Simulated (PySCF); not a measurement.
PySCF input:

```python
from pyscf import gto, scf, dft

mol = gto.M(
    atom='''
    C    -0.00000000   -0.00000000   -1.11416072
    S     0.00000000    0.00000000    0.41781027
    ''',
    basis='def2-tzvpd',
    charge=0,
    spin=0,
    verbose=4,
)

mf = dft.RKS(mol, xc='m06l').density_fit(auxbasis='def2-universal-jkfit')
mf.grids.level = 4
mf.conv_tol = 1e-9
mf.max_cycle = 100
mf.max_memory = 1500
mf.kernel()
if not mf.converged:
    mf = mf.newton()
    mf.kernel(mf.make_rdm1())
mf.analyze()
```

Task: Which total energy does the run end on?

Result: -436.22732 Eh (M06-L/def2-TZVPD).
